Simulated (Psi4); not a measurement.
**CH5BN− (SMILES [BH3-]N=C) at B3LYP/6-31G(d) (Cartesian functions)**

Aim: the vertical ionisation energy of CH5BN− at B3LYP/6-31G* (Cartesian functions), from 2 runs. 

The calculation is run with Psi4 1.11.

1 further run of the same task is left out (set aside as unsound or not needed).

### 1 The molecule

The species is CH5BN− (8 atoms), meant as a singlet with charge -1. As SMILES, `[BH3-]N=C`. Geometry: relaxed at GFN2-xTB.

Bond lengths: B1–N2 1.547 Å, N2–C3 1.237 Å, B1–H4 1.227 Å, B1–H5 1.222 Å, B1–H6 1.227 Å, C3–H7 1.118 Å, C3–H8 1.106 Å. Angles: B1–N2–C3 122.9°, N2–B1–H4 109.8°, N2–B1–H5 108.3°, N2–B1–H6 109.4°, N2–C3–H7 126.8°, N2–C3–H8 120.8°, H4–B1–H5 110.1°, H4–B1–H6 109.4°, H5–B1–H6 109.9°, H7–C3–H8 112.4°.

### 2 The energy at B3LYP/6-31G(d) (Cartesian functions)

Contents of job.dat:

```
memory 1600 MB

molecule molecule1 {
  -1 1
  B      0.165600     1.032650     0.317000
  N      0.676790    -0.343350    -0.170270
  C     -0.078150    -1.293200    -0.410600
  H     -0.623460     1.495860    -0.501040
  H      1.127090     1.777360     0.440280
  H     -0.400090     0.897810     1.397340
  H     -1.192360    -1.302570    -0.318090
  H      0.324580    -2.264550    -0.754640
  symmetry c1
  no_reorient
  no_com
}

set {
  puream false
  e_convergence 1e-09
  d_convergence 1e-08
  scf_type pk
  dft_radial_points 99
  dft_spherical_points 590
}

energy_value, wavefunction = energy('b3lyp/6-31G*', return_wfn=True)
oeprop(wavefunction, 'MAYER_INDICES', 'DIPOLE', 'QUADRUPOLE')
```

Launch:

```bash
$ psi4 job.dat job.out -n 1
```

job.out:

```text
[...]
  Running in c1 symmetry.
[...]
  Nuclear repulsion =   63.941238414873794
[...]
  Multiplicity = 1
[...]
  Nalpha       = 12
  Nbeta        = 12
[...]
    Number of basis functions: 55
[...]
   @RKS iter   1:  -120.36076212035582   -3.52881e-01   1.39936e-02 ADIIS/DIIS
[...]
   @RKS iter  11:  -120.70945689220763   -2.92744e-12   4.98405e-09 DIIS
[...]
    Orbital Energies [Eh]
    ---------------------
    Doubly Occupied:
       1A    -14.083966     2A    -10.007517     3A     -6.457575
       4A     -0.664128     5A     -0.390919     6A     -0.284470
       7A     -0.228485     8A     -0.154207     9A     -0.133483
      10A     -0.065317    11A     -0.042283    12A      0.001814
[...]
  @RKS Final Energy:  -120.70945689220763
   => Energetics <=
    Nuclear Repulsion Energy =             63.9412384148737942
    One-Electron Energy =                -293.5112874333072455
    Two-Electron Energy =                 123.8281562485007328
    DFT Exchange-Correlation Energy =     -14.9675641222749043
    Empirical Dispersion Energy =           0.0000000000000000
    VV10 Nonlocal Energy =                  0.0000000000000000
    Total Energy =                       -120.7094568922076263
[...]
 Multipole Moments:
 ------------------------------------------------------------------------------------
     Multipole            Electronic (a.u.)      Nuclear  (a.u.)        Total (a.u.)
 ------------------------------------------------------------------------------------
 L = 1.  Multiply by 2.5417464519 to convert [e a0] to [Debye]
 Dipole X            :         -8.7968048            8.1870306           -0.6097743
 Dipole Y            :          7.1160471           -8.3062723           -1.1902252
 Dipole Z            :          3.0878648           -3.4140548           -0.3261900
 Magnitude           :                                                    1.3765394
 L = 2.  Multiply by 1.3450342976 to convert [e a0^2] to [Debye ang]
 Quadrupole XX       :        -43.9305361           24.0198929          -19.9106433
 Quadrupole XY       :         -5.0543467            4.8720769           -0.1822698
[...]
```

Wall time 15 s (1 thread of Intel Xeon Platinum 8488C (Sapphire Rapids), shared host); peak memory 0.92 GiB.

### 3 Doublet neutral CH5BN: energy and gradient at UB3LYP/6-31G(d) (Cartesian functions)

Contents of calc.inp:

```
memory 1.6 GB

molecule {
  0 2
  B
  N 1 r2
  C 2 r3 1 a3
  H 1 r4 2 a4 3 d4
  H 1 r5 4 a5 2 d5
  H 1 r6 5 a6 4 d6
  H 3 r7 2 a7 1 d7
  H 3 r8 7 a8 2 d8

  r2 = 1.546649
  r3 = 1.236894
  a3 = 122.86669
  r4 = 1.227342
  a4 = 109.77161
  d4 = -58.27377
  r5 = 1.222397
  a5 = 110.05819
  d5 = 119.094
  r6 = 1.226915
  a6 = 109.92617
  d6 = -120.54684
  r7 = 1.118083
  a7 = 126.76941
  d7 = 0.06431
  r8 = 1.10638
  a8 = 112.40291
  d8 = 179.87031
  symmetry c1
  no_reorient
  no_com
}

set globals {
  basis 6-31G*
  reference uks
  puream false
  e_convergence 1e-09
  d_convergence 1e-08
  scf_type pk
  dft_radial_points 99
  dft_spherical_points 590
  maxiter 200
}

E, wfn = gradient('b3lyp', return_wfn=True)
```

Launch:

```bash
$ psi4 calc.inp calc.out -n 1
```

calc.out, shortened:

```text
[...]
  Running in c1 symmetry.
[...]
  Nuclear repulsion =   63.941248251044826
[...]
  Multiplicity = 2
[...]
  Nalpha       = 12
  Nbeta        = 11
[...]
    Number of basis functions: 55
[...]
   @UKS iter   1:  -120.45461871057491   -4.46737e-01   9.17524e-03 DIIS/ADIIS
[...]
   @UKS iter  15:  -120.61822949906568   -8.95284e-13   6.31592e-09 DIIS
[...]
   @S^2 Observed:                7.597225186E-01
[...]
  @UKS Final Energy:  -120.61822949906568
   => Energetics <=
    Nuclear Repulsion Energy =             63.9412482510448257
    One-Electron Energy =                -287.2921485055700259
    Two-Electron Energy =                 117.4224259866010414
    DFT Exchange-Correlation Energy =     -14.6897552311415343
    Empirical Dispersion Energy =           0.0000000000000000
    VV10 Nonlocal Energy =                  0.0000000000000000
    Total Energy =                       -120.6182294990656771
[...]
 Multipole Moments:
 ------------------------------------------------------------------------------------
     Multipole            Electronic (a.u.)      Nuclear  (a.u.)        Total (a.u.)
 ------------------------------------------------------------------------------------
 L = 1.  Multiply by 2.5417464519 to convert [e a0] to [Debye]
 Dipole X            :          0.0128923           -0.0068805            0.0060117
 Dipole Y            :          0.7342054           -1.5071693           -0.7729639
 Dipole Z            :          2.2546946           -0.9405656            1.3141289
 Magnitude           :                                                    1.5246128
[...]
  -Total Gradient:
     Atom            X                  Y                   Z
    ------   -----------------  -----------------  -----------------
       1        0.001451457851    -0.015663690730     0.006063196773
       2       -0.000189638163     0.031397166193     0.049398179449
       3        0.000131459636     0.019660938768    -0.053921224116
       4       -0.004983315435    -0.008909157293    -0.009377992540
       5       -0.000264639312     0.000562691724     0.008578071301
       6        0.003966116441    -0.009075617878    -0.008941807671
       7        0.000013123498    -0.016213005362     0.004150765518
       8       -0.000124412482    -0.001758856698     0.004055146895
[...]
```

Wall time 30 s (1 thread of Intel Xeon Platinum 8488C (Sapphire Rapids), shared host); peak memory 0.92 GiB.

### 4 What came out

Level: B3LYP/6-31G* (Cartesian functions).

| quantity | value |
| --- | --- |
| singlet CH5BN−: total energy | -120.70946 Eh |
| singlet CH5BN−: HOMO energy | 0.05 eV |
| singlet CH5BN−: LUMO energy | 5.86 eV |
| singlet CH5BN−: HOMO–LUMO gap (to an unbound level, set by the basis) | 5.81 eV |
| doublet neutral CH5BN: total energy | -120.61823 Eh |
| doublet neutral CH5BN: dipole moment | 3.88 D |
| doublet neutral CH5BN: HOMO energy (highest over α and β) | -7.57 eV |
| doublet neutral CH5BN: LUMO energy (lowest over α and β) | -4.99 eV |
| doublet neutral CH5BN: ⟨S²⟩ | 0.760 |
| doublet neutral CH5BN: largest force on an atom | 3.010 eV/Å |
| vertical detachment energy (to the doublet neutral) | 2.482 eV |

What this shows: The vertical ionisation energy comes to 2.48 eV (240 kJ/mol). The negative HOMO energy of the first species, -0.05 eV, lies 2.53 eV below that difference. The HOMO (singlet CH5BN−) lies at positive energy, 0.05 eV; only total energies tell whether the electron is bound.
